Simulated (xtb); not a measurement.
xtb input:

```bash
xtb mol.xyz --gfn 2 --sp --chrg 1 --uhf 1
```
mol.xyz:
```
8

Si     0.00120404     0.00180886     1.38646730
Si    -0.00120404    -0.00180886    -1.38646730
H      0.00036886     1.45904824     1.58578438
H     -1.25989583    -0.72729025     1.58973123
H      1.26366332    -0.72554387     1.58753743
H     -0.02742193    -1.45881578    -1.58576119
H     -1.24993550     0.74885627    -1.58757977
H      1.27322108     0.70374539    -1.58971209
```

### Question
Predict the final energy.

### Answer
-6.04086 Eh (GFN2-xTB).
